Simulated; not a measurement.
# FH3NSi: ladder of basis sets, by script

How does the energy of FH3NSi converge with the basis? A script is to give a ladder of basis sets; the system is FH3NSi. SMILES: N[SiH]F.

Program: an electronic-structure code, driven from Python. The levels of theory stand in the script. These are calculated values, not measurements.

## 1. Starting point

Bond lengths: N1–Si2 1.652 Å, Si2–F3 1.578 Å, N1–H4 1.076 Å, N1–H5 1.010 Å, Si2–H6 1.487 Å. Angles: N1–Si2–F3 101.9°, N1–Si2–H6 106.6°, F3–Si2–H6 108.1°, Si2–N1–H4 106.6°, Si2–N1–H5 112.8°, H4–N1–H5 101.7°.

The script holds or builds the structure itself.

## 2. The script

Contents of basis.py:

```python
'''Basis-set convergence for FH3NSi.'''

import dft as az

geometry_ang = [
    ('N', (-0.6817, -0.0807, -0.6474)),
    ('Si', (0.1297, -0.6062, 0.6923)),
    ('F', (1.6312, -0.3265, 0.2952)),
    ('H', (-0.5678, 0.9887, -0.6762)),
    ('H', (-0.2348, -0.3569, -1.5097)),
    ('H', (-0.2345, 0.3178, 1.7996)),
]
geometry = az.Crystal.molecule()
for symbol, xyz in geometry_ang:
    geometry = geometry.atom(symbol, xyz)

model = (
    geometry.calculation()
    .correlation('MP2')
    .spin('collinear', total=1)
)

energies = {}
for basis in ['cc-pVDZ', 'cc-pVTZ']:
    data = model.basis(gaussian=basis).run().report
    size = data['n_frozen'] + data['n_occupied'][0] + data['n_virtual'][0]
    energies[basis] = (data['reference_energy_ev'] / 27.211386246, data['free_energy_ev'] / 27.211386246)
    print(f'{basis:14s} {size:4d} orbitals  reference {energies[basis][0]:14.6f} Ha  total {energies[basis][1]:14.6f} Ha')

# correlation energy at the basis limit from E(X) = E + A / X^3
small, large = (energies[b][1] - energies[b][0] for b in ('cc-pVDZ', 'cc-pVTZ'))
limit = (3 ** 3 * large - 2 ** 3 * small) / (3 ** 3 - 2 ** 3)
print(f'correlation energy: {small:.6f} and {large:.6f} Ha, extrapolated {limit:.6f} Ha')
print(f'share caught by the larger set: {100 * large / limit:.1f} %')
```

## 3. What the engine is handed

The engine receives this input (first run):

```yaml
crystal:
  periodic: [false, false, false]
  atoms:
    - { symbol: "N", position_ang: [-0.6817, -0.0807, -0.6474] }
    - { symbol: Si, position_ang: [0.1297, -0.6062, 0.6923] }
    - { symbol: F, position_ang: [1.6312, -0.3265, 0.2952] }
    - { symbol: H, position_ang: [-0.5678, 0.9887, -0.6762] }
    - { symbol: H, position_ang: [-0.2348, -0.3569, -1.5097] }
    - { symbol: H, position_ang: [-0.2345, 0.3178, 1.7996] }
basis:
  gaussian:
    orbitals: cc-pVDZ
magnetization:
  spin_polarized: true
  initial_magnetization: 1.0
correlation:
  method: mp2
```

## 4. Launch

Started as:

```sh
$ python basis.py
```

The log of the run:

```text
cc-pVDZ          61 orbitals  reference    -444.590192 Ha  total    -445.028508 Ha
cc-pVTZ         136 orbitals  reference    -444.678610 Ha  total    -445.246239 Ha
correlation energy: -0.438316 and -0.567629 Ha, extrapolated -0.622077 Ha
share caught by the larger set: 91.2 %
```

Run time: 2.8 s. Hardware: 1 thread of Arm Neoverse V2, shared host; peak memory 0.29 GiB.

## 5. Inputs of later runs

The engine's inputs for the other runs:

Run 2, against run 1:

```diff
@@ -12 +12 @@
-    orbitals: cc-pVDZ
+    orbitals: cc-pVTZ
```

## 6. The engine's runs

From the records of these 2 runs:

```
run    basis  energy (eV)  <S²>  iterations in all  CPU time (s)
  1  cc-pVDZ  -12109.8426  0.75                 17          0.47
  2  cc-pVTZ  -12115.7674  0.75                 12             2
```

Correlation energies (total less mean field):

```
  basis  correlation (eV)  share of the last  miss against the last (eV)  CPU time (s)
cc-pVDZ           -11.927             77.2 %                      +3.519          0.47
cc-pVTZ           -15.446            100.0 %                      +0.000             2
```

## 7. What came out

```
                       quantity         value
extrapolated correlation energy  -0.622077 Ha
                  runs compared             2
   correlation energy, last run    -15.446 eV
```

**Reading.** Against cc-pVDZ: cc-pVTZ -217.7 mHa. The last step alone is -217.73 mHa. Reading the output:
- The drop along the ladder measures the basis error, and is no property of the molecule.
- The geometry is a force-field or estimated start, not a minimum of this method, and the last set is no limit. Much of the fall in a total is atomic energy, which cancels in bond and reaction energies.
- The species is open-shell (spin multiplicity 2).
- Inner cores stay frozen, so this is valence correlation.
- For Al to Cl the sets with a tight d function, cc-pV(X+d)Z, are usual.
- An extrapolation from small basis sets is rough.
